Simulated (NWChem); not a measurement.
**trifluoromethane (CHF$_{3}$) in NWChem**

```xyz
5

F      0.0778    -0.6307     1.0784
C     -0.3318     0.0262     0.0000
F      0.0778    -0.6307    -1.0784
F      0.2246     1.2314     0.0000
H     -1.4316     0.1128     0.0000
```
Charge 0, spin multiplicity 1.

The numbers come from NWChem runs, not from measurements. All single points use one geometry, from PBE0/def2-SVP, a minimum by its harmonic frequencies.

Symmetry labels belong to the abelian group Cs used in the runs, with the axes of the coordinates shown; states degenerate in a higher group split over its labels.

Question: List the lowest 5 singlet excitations that CIS/def2-SVP gives, with oscillator strengths.

Answer: 
```json
[
 {"state": "1", "symmetry": "a'", "energy (eV)": "14.31", "wavelength (nm)": "87", "f": "0.366"},
 {"state": "2", "symmetry": "a'", "energy (eV)": "15.60", "wavelength (nm)": "79", "f": "0.071"},
 {"state": "3", "symmetry": "a\"", "energy (eV)": "15.60", "wavelength (nm)": "79", "f": "0.071"},
 {"state": "4", "symmetry": "a\"", "energy (eV)": "16.82", "wavelength (nm)": "74", "f": "0.000"},
 {"state": "5", "symmetry": "a'", "energy (eV)": "16.93", "wavelength (nm)": "73", "f": "0.061"}
]
```
